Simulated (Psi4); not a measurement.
# SiHF (SMILES F[SiH]) at CCSD(T)/def2-TZVPPD

Aim: the vertical ionisation energy of SiHF at CCSD(T)/def2-TZVPPD, from 2 runs. 

The calculation is run with Psi4 1.11.

1 further run of the same task is left out (set aside as unsound or not needed).

**1. Starting point**

SiHF: 3 atoms, total charge 0, spin state singlet. As SMILES, `F[SiH]`. The coordinates come from a PBE0-D4/def2-TZVP relaxation.

Bond lengths: F1–Si2 1.612 Å, Si2–H3 1.541 Å. Angles: F1–Si2–H3 96.3°.

**2. The energy at CCSD(T)/def2-TZVPPD**

File fhsi.xyz:

```xyz
3
FHSi
F     -1.090200     0.024400    -0.602300
Si     0.186800     0.629400     0.173800
H      0.892400    -0.718600     0.415300
```

File job.py:

```python
import psi4

psi4.set_memory('2200 MB')
psi4.set_num_threads(1)
psi4.set_output_file('psi4.out', False)

with open('fhsi.xyz') as f:
    atoms = ''.join(f.readlines()[2:])
m = psi4.geometry('0 1\n' + atoms + 'symmetry c1\nno_reorient\nno_com')

options = {'basis': 'def2-TZVPPD', 'puream': True, 'e_convergence': 1e-09, 'd_convergence': 1e-08, 'scf_type': 'pk', 'num_frozen_docc': 6}
psi4.set_options(options)

e, wfn = psi4.energy('ccsd(t)', return_wfn=True)
print(f'ccsd(t) energy: {e:.10f} Eh')
for k, v in sorted(psi4.core.scalar_variables().items()):
    print(f'{k:45s} {v:18.10f}')
```

The run is started by

```console
python job.py
```

psi4.out:

```text
[...]
  Running in c1 symmetry.
[...]
  Nuclear repulsion =   48.194575348987868
[...]
  Multiplicity = 1
[...]
  Nalpha       = 12
  Nbeta        = 12
[...]
    Number of basis functions: 105
[...]
   @RHF iter   1:  -388.97341901350990   -7.39354e-01   3.15452e-03 DIIS/ADIIS
[...]
   @RHF iter  10:  -389.01027409545708   -1.01750e-11   5.77309e-09 DIIS
[...]
    Orbital Energies [Eh]
    ---------------------
    Doubly Occupied:
       1A    -68.835642     2A    -26.292427     3A     -6.178436
       4A     -4.280982     5A     -4.280879     6A     -4.279088
       7A     -1.589666     8A     -0.760904     9A     -0.675330
      10A     -0.659814    11A     -0.566024    12A     -0.352218
[...]
  @RHF Final Energy:  -389.01027409545708
   => Energetics <=
    Nuclear Repulsion Energy =             48.1945753489878683
    One-Electron Energy =                -636.9068796961169028
    Two-Electron Energy =                 199.7020302516719426
    Total Energy =                       -389.0102740954570777
[...]
 Multipole Moments:
 ------------------------------------------------------------------------------------
     Multipole            Electronic (a.u.)      Nuclear  (a.u.)        Total (a.u.)
 ------------------------------------------------------------------------------------
 L = 1.  Multiply by 2.5417464519 to convert [e a0] to [Debye]
 Dipole X            :         12.2888679          -11.9132114            0.3756565
 Dipole Y            :        -15.6668003           15.7085374            0.0417371
 Dipole Z            :          5.0738892           -4.8607535            0.2131357
 Magnitude           :                                                    0.4339200
[...]
      * MP2 total energy                      = -389.365343828427058
[...]
      * CCSD total energy                     = -389.383393969137842
[...]
      * CCSD(T) total energy                  = -389.394995028044264
```

The script printed:

```text
ccsd(t) energy: -389.3949950280 Eh
(T) CORRECTION ENERGY                              -0.0116010589
CC D1 DIAGNOSTIC                                    0.0359099523
CC D2 DIAGNOSTIC                                    0.2230047020
CC NEW D1 DIAGNOSTIC                                0.0359099523
CC T1 DIAGNOSTIC                                    0.0154708436
CCSD CORRELATION ENERGY                            -0.3731198737
CCSD DOUBLES ENERGY                                -0.3731198737
CCSD ITERATIONS                                    17.0000000000
CCSD OPPOSITE-SPIN CORRELATION ENERGY              -0.2988838021
CCSD SAME-SPIN CORRELATION ENERGY                  -0.0742360715
CCSD SINGLES ENERGY                                 0.0000000000
CCSD TOTAL ENERGY                                -389.3833939691
CCSD(T) CORRELATION ENERGY                         -0.3847209326
CCSD(T) TOTAL ENERGY                             -389.3949950280
CURRENT CORRELATION ENERGY                         -0.3847209326
CURRENT ENERGY                                   -389.3949950280
CURRENT REFERENCE ENERGY                         -389.0102740955
DD SOLVATION ENERGY                                 0.0000000000
HF KINETIC ENERGY                                 388.9099356593
HF POTENTIAL ENERGY                              -777.9202097547
HF TOTAL ENERGY                                  -389.0102740955
HF VIRIAL RATIO                                     2.0002579992
MP2 CORRELATION ENERGY                             -0.3550697330
MP2 DOUBLES ENERGY                                 -0.3550697330
MP2 OPPOSITE-SPIN CORRELATION ENERGY               -0.2728376650
MP2 SAME-SPIN CORRELATION ENERGY                   -0.0822320680
MP2 SINGLES ENERGY                                 -0.0000000000
MP2 TOTAL ENERGY                                 -389.3653438284
NUCLEAR REPULSION ENERGY                           48.1945753490
ONE-ELECTRON ENERGY                              -636.9068796961
PCM POLARIZATION ENERGY                             0.0000000000
PE ENERGY                                           0.0000000000
SCF ITERATION ENERGY                             -389.0102740955
SCF ITERATIONS                                     10.0000000000
SCF TOTAL ENERGY                                 -389.0102740955
TWO-ELECTRON ENERGY                               199.7020302517
```

Run time: 47 s. Hardware: 1 thread of Intel Xeon Platinum 8175M at 2.50GHz (Skylake/Cascade Lake), shared host; peak memory 1.3 GiB.

**3. The doublet cation at the same level**

File input.dat:

```
memory 2200 mb

molecule {
  1 2
  F     -2.06017942     0.04610932    -1.13818204
  Si     0.35300084     1.18939362     0.32843440
  H      1.68639159    -1.35795719     0.78480326
  units bohr
  symmetry c1
  no_reorient
  no_com
}

set reference uhf
set puream true
set e_convergence 1e-09
set d_convergence 1e-08
set scf_type pk
set num_frozen_docc 6
set maxiter 100

energy("ccsd(t)/def2-TZVPPD")
```

The run is started by

```console
psi4 -i input.dat -o output.dat -n 1
```

output.dat:

```text
[...]
  Running in c1 symmetry.
[...]
  Nuclear repulsion =   48.194575458699973
[...]
  Multiplicity = 2
[...]
  Nalpha       = 12
  Nbeta        = 11
[...]
    Number of basis functions: 105
[...]
   @UHF iter   1:  -388.61488789414295   -3.80821e-01   3.46618e-03 ADIIS/DIIS
[...]
   @UHF iter  14:  -388.68840330635578   -1.28466e-11   6.91481e-09 DIIS
[...]
   @S^2 Observed:                7.764317861E-01
[...]
    Orbital Energies [Eh]
    ---------------------
    Alpha Occupied:
       1A    -69.194726     2A    -26.561290     3A     -6.532774
       4A     -4.640120     5A     -4.634221     6A     -4.631361
       7A     -1.850844     8A     -1.039395     9A     -0.942436
      10A     -0.913543    11A     -0.878440    12A     -0.724297
    Alpha Virtual:
      13A     -0.256000    14A     -0.155772    15A     -0.097226
      16A     -0.087835    17A     -0.046741    18A     -0.028406
      19A     -0.011417    20A     -0.008847    21A     -0.005655
      22A      0.011049    23A      0.032844    24A      0.060309
      25A      0.084628    26A      0.120531    27A      0.130903
[...]
  @UHF Final Energy:  -388.68840330635578
   => Energetics <=
    Nuclear Repulsion Energy =             48.1945754586999726
    One-Electron Energy =                -629.5908166240590162
    Two-Electron Energy =                 192.7078378590032344
    Total Energy =                       -388.6884033063557808
  UHF NO Occupations:
  HONO-2 :   10  A 1.9995846
  HONO-1 :   11  A 1.9872009
[...]
 Multipole Moments:
 ------------------------------------------------------------------------------------
     Multipole            Electronic (a.u.)      Nuclear  (a.u.)        Total (a.u.)
 ------------------------------------------------------------------------------------
 L = 1.  Multiply by 2.5417464519 to convert [e a0] to [Debye]
 Dipole X            :         12.8380223          -11.9132114            0.9248109
 Dipole Y            :        -14.3904046           15.7085374            1.3181327
 Dipole Z            :          5.5208762           -4.8607535            0.6601227
 Magnitude           :                                                    1.7402618
[...]
      * MP2 total energy                      = -389.015242674393107
[...]
      * CCSD total energy                     = -389.026900863697847
[...]
      * CCSD(T) total energy                     = -389.038238149385563
[...]
```

Wall time 2 min (1 thread of Intel Xeon Platinum 8175M at 2.50GHz (Skylake/Cascade Lake), shared host); peak memory 1.4 GiB.

**4. Outcome**

Level: CCSD(T)/def2-TZVPPD, 6 core orbitals frozen.

| quantity | value |
| --- | --- |
| singlet SiHF: total energy | -389.39500 Eh |
| singlet SiHF: HOMO energy (Hartree–Fock orbitals) | -9.58 eV |
| singlet SiHF: LUMO energy (Hartree–Fock orbitals) | 0.45 eV |
| singlet SiHF: HOMO–LUMO gap (Hartree–Fock orbitals) | 10.03 eV |
| singlet SiHF: correlation energy (6 core orbitals frozen) | -384.7 mEh |
| singlet SiHF: (T) correction | -11.60 mEh |
| singlet SiHF: T1 diagnostic | 0.015 |
| doublet cation: total energy | -389.03824 Eh |
| doublet cation: HOMO energy (Hartree–Fock orbitals) (highest over α and β) | -19.71 eV |
| doublet cation: LUMO energy (Hartree–Fock orbitals) (lowest over α and β) | -8.04 eV |
| doublet cation: correlation energy (6 core orbitals frozen) | -349.8 mEh |
| doublet cation: (T) correction | -11.34 mEh |
| doublet cation: ⟨S²⟩ of the reference determinant | 0.776 |
| doublet cation: T1 diagnostic | 0.033 |
| vertical ionisation energy (to the doublet cation) | 9.708 eV |

What this shows: Removing an electron at fixed nuclei costs 9.71 eV (224 kcal/mol). The triples (singlet SiHF) make up 3.0 % of the correlation energy. The triples (doublet cation) make up 3.2 % of the correlation energy.
